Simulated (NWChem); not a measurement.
**C4H6F2 (SMILES C/C=C\C(F)F): levels of theory compared**

Wanted: a comparison of 3 runs (HF/STO-3G, HF/3-21G, B3LYP/6-31G*) of C4H6F2. 

The results are computed with NWChem 7.3.0.

### 1 The molecule

C4H6F2: 12 atoms, total charge 0, spin state singlet. As SMILES, `C/C=C\C(F)F`. The shape is that of a PBE0-D4/def2-TZVP optimisation. This is a higher conformer, about 8 kJ/mol above the lowest found by a separate search.

Bond lengths: C1–C2 1.489 Å, C2–C3 1.328 Å, C3–C4 1.483 Å, C4–F5 1.363 Å, C4–F6 1.363 Å, C1–H7 1.094 Å, C1–H8 1.094 Å, C1–H9 1.089 Å, C2–H10 1.088 Å, C3–H11 1.086 Å, C4–H12 1.092 Å. Some angles: C1–C2–C3 128.3°, C2–C3–C4 125.8°, C3–C4–F5 110.0°, C3–C4–F6 110.0°, F5–C4–F6 106.3°, C1–C2–H10 114.9°, C3–C2–H10 116.8°, C2–C1–H7 110.2°, C2–C1–H8 110.2°, C2–C1–H9 113.7°.

### 2 Energy and forces at HF/STO-3G (run 1)

Input file c4h6f2.nw:

```
start c4h6f2
memory stack 880 mb heap 220 mb global 1100 mb
geometry noautosym nocenter noautoz
   C        0.063200      -0.261300      -1.626100
   C        0.835000       0.326600      -0.496400
   C        0.492700       0.400000       0.784700
   C       -0.770300      -0.104500       1.375200
   F       -1.440300       0.915100       1.984000
   F       -0.497300      -1.019500       2.348500
   H        0.642300      -1.056700      -2.104800
   H       -0.117700       0.496700      -2.394000
   H       -0.898800      -0.676800      -1.329400
   H        1.800800       0.745700      -0.770000
   H        1.163000       0.861600       1.503600
   H       -1.454500      -0.572000       0.664100
end
basis spherical bse
   * library STO-3G
end
scf
   thresh 1e-08
   maxiter 80
end
task scf gradient
```

On the command line:

```
$ nwchem c4h6f2.nw > c4h6f2.out
```

Log:

```text
[...]
  functions       =    36
[...]
  wavefunction    = RHF
[...]
         Total SCF energy =   -349.145881898959
      One-electron energy =   -955.761825392891
      Two-electron energy =    369.092564261545
 Nuclear repulsion energy =    237.523379232386
        Time for solution =      2.5s
[...]
                         RHF ENERGY GRADIENTS
    atom               coordinates                        gradient
                 x          y          z           x          y          z
   1 C       0.119431  -0.493785  -3.072883    0.013198   0.011537   0.026715
   2 C       1.577921   0.617185  -0.938060   -0.011538  -0.013678  -0.043193
   3 C       0.931068   0.755890   1.482868   -0.038953  -0.010400   0.045783
   4 C      -1.455656  -0.197476   2.598751    0.024213   0.009701  -0.011089
   5 F      -2.721772   1.729288   3.749216    0.014796  -0.022624  -0.012057
   6 F      -0.939761  -1.926576   4.438021   -0.006327   0.020680  -0.020220
   7 H       1.213771  -1.996873  -3.977495    0.002656  -0.003048  -0.003010
   8 H      -0.222421   0.938627  -4.524004   -0.000228   0.002832  -0.004050
   9 H      -1.698486  -1.278967  -2.512202   -0.004965  -0.002398   0.000249
  10 H       3.403019   1.409169  -1.455089    0.001753   0.001192   0.001937
  11 H       2.197751   1.628188   2.841392    0.001402   0.001276   0.003076
[...]
```

Wall time 3.3 s (1 thread of AMD EPYC 9R45 (Zen 5), shared host); peak memory 0.1 GiB.

### 3 Energy and forces at HF/3-21G (run 2)

Input file sp.nw:

```
start sp
memory stack 880 mb heap 220 mb global 1100 mb
charge 0

geometry units angstroms noautosym nocenter noautoz
  C     0.063200   -0.261300   -1.626100
  C     0.835000    0.326600   -0.496400
  C     0.492700    0.400000    0.784700
  C    -0.770300   -0.104500    1.375200
  F    -1.440300    0.915100    1.984000
  F    -0.497300   -1.019500    2.348500
  H     0.642300   -1.056700   -2.104800
  H    -0.117700    0.496700   -2.394000
  H    -0.898800   -0.676800   -1.329400
  H     1.800800    0.745700   -0.770000
  H     1.163000    0.861600    1.503600
  H    -1.454500   -0.572000    0.664100
end

basis "ao basis" spherical bse
  * library 3-21G
end

scf
  thresh 1e-08
  maxiter 80
  noprint "final vectors analysis"
end

task scf gradient
```

On the command line:

```
$ nwchem sp.nw > sp.out
```

Log:

```text
[...]
  functions       =    66
[...]
  wavefunction    = RHF
[...]
         Total SCF energy =   -351.887255404225
      One-electron energy =   -955.887498061275
      Two-electron energy =    366.476863424663
 Nuclear repulsion energy =    237.523379232386
        Time for solution =      2.4s
[...]
                         RHF ENERGY GRADIENTS
    atom               coordinates                        gradient
                 x          y          z           x          y          z
   1 C       0.119431  -0.493785  -3.072883    0.007607   0.006363   0.013774
   2 C       1.577921   0.617185  -0.938060   -0.010377  -0.009052  -0.021511
   3 C       0.931068   0.755890   1.482868   -0.009039  -0.002275   0.011379
   4 C      -1.455656  -0.197476   2.598751    0.009698   0.009021   0.022898
   5 F      -2.721772   1.729288   3.749216    0.006644  -0.012951  -0.007479
   6 F      -0.939761  -1.926576   4.438021   -0.004694   0.010265  -0.011851
   7 H       1.213771  -1.996873  -3.977495    0.003049  -0.003559  -0.003121
   8 H      -0.222421   0.938627  -4.524004   -0.000371   0.003407  -0.004378
   9 H      -1.698486  -1.278967  -2.512202   -0.005660  -0.002360   0.002254
  10 H       3.403019   1.409169  -1.455089    0.007957   0.003619  -0.001238
  11 H       2.197751   1.628188   2.841392    0.006482   0.004349   0.006281
[...]
```

It took 3.6 s on 1 thread of AMD EPYC 9R45 (Zen 5), shared host; peak memory 0.1 GiB.

### 4 Energy and forces at B3LYP/6-31G(d) (Cartesian functions) (run 3)

Input file c4h6f2.nw:

```
start c4h6f2
title "C4H6F2 B3LYP"
memory total 2200 mb
charge 0

geometry noautosym nocenter noautoz
C        0.063200      -0.261300      -1.626100
C        0.835000       0.326600      -0.496400
C        0.492700       0.400000       0.784700
C       -0.770300      -0.104500       1.375200
F       -1.440300       0.915100       1.984000
F       -0.497300      -1.019500       2.348500
H        0.642300      -1.056700      -2.104800
H       -0.117700       0.496700      -2.394000
H       -0.898800      -0.676800      -1.329400
H        1.800800       0.745700      -0.770000
H        1.163000       0.861600       1.503600
H       -1.454500      -0.572000       0.664100
end

basis cartesian
* library 6-31G*
end

dft
xc b3lyp
grid fine
convergence energy 1e-08
maxiter 100
mulliken
print medium
end

task dft gradient
```

On the command line:

```
$ nwchem c4h6f2.nw > c4h6f2.out
```

Log, cut to the lines that bear on the results:

```text
[...]
          Wavefunction type:  closed shell.
          No. of atoms     :    12
          No. of electrons :    48
[...]
          Charge           :     0
          Spin multiplicity:     1
[...]
          AO basis - number of functions:   102
[...]
              XC Information
              --------------
                         B3LYP Method XC Potential
                     Hartree-Fock (Exact) Exchange  0.200
                        Slater Exchange Functional  0.800 local
                    Becke 1988 Exchange Functional  0.720 non-local
              Lee-Yang-Parr Correlation Functional  0.810
                  VWN I RPA Correlation Functional  0.190 local
[...]
 d= 0,ls=0.0,diis     1   -355.5689366553 -5.93D+02  1.35D-02  1.20D+00     2.2
[...]
 d= 0,ls=0.0,diis    11   -355.6912327404 -4.96D-10  7.87D-08  1.57D-10    20.0
         Total DFT energy =     -355.691232740414
      One electron energy =     -959.354201420077
           Coulomb energy =      411.052834855375
    Exchange-Corr. energy =      -44.913245408098
 Nuclear repulsion energy =      237.523379232386
[...]
      Total Density - Mulliken Population Analysis
     ---------------------------------------------
[...]
  wavefunction    = closed shell
                         DFT ENERGY GRADIENTS
    atom               coordinates                        gradient
                 x          y          z           x          y          z
   1 C       0.119431  -0.493785  -3.072883    0.001140   0.001398   0.004089
   2 C       1.577921   0.617185  -0.938060   -0.005495  -0.002106   0.002882
   3 C       0.931068   0.755890   1.482868   -0.000389  -0.001292  -0.005872
   4 C      -1.455656  -0.197476   2.598751    0.003324   0.002319   0.003777
   5 F      -2.721772   1.729288   3.749216    0.004181  -0.007917  -0.003321
   6 F      -0.939761  -1.926576   4.438021   -0.002978   0.006736  -0.006079
   7 H       1.213771  -1.996873  -3.977495   -0.000818   0.002031   0.001472
   8 H      -0.222421   0.938627  -4.524004    0.000852  -0.001402   0.002153
   9 H      -1.698486  -1.278967  -2.512202    0.002000   0.000962  -0.000017
  10 H       3.403019   1.409169  -1.455089   -0.001576  -0.000577   0.001131
  11 H       2.197751   1.628188   2.841392   -0.000637  -0.000572  -0.001439
[...]
```

It took 24 s on 1 thread of AMD EPYC 9R45 (Zen 5), shared host; peak memory 0.13 GiB.

### 5 The series

```csv
run,level,Cartesian functions,iteration cap,energy (Eh),dipole moment (D),HOMO energy (eV),LUMO energy (eV),wall time
1,HF/STO-3G,no,80,-349.145882,2.02,-8.81,7.78,3.3 s
2,HF/3-21G,no,80,-351.887255,3.45,–,–,3.6 s
3,B3LYP/6-31G* (Cartesian functions),yes,100,-355.691233,2.63,-7.39,0.01,24 s
```

### 6 Results

| quantity | value |
| --- | --- |
| run 3: total energy | -355.69123 Eh |
| run 3: dipole moment | 2.63 D |
| run 3: HOMO energy | -7.39 eV |
| run 3: LUMO energy | 0.01 eV |
| run 3: HOMO–LUMO gap | 7.40 eV |
| run 3: largest force on an atom | 0.491 eV/Å |

The dipole moment (its size) runs from 2.02 D (HF/STO-3G) to 3.45 D (HF/3-21G). In run 1 the basis is minimal, so the values are rough. All runs together took 31 s, the longest 24 s.
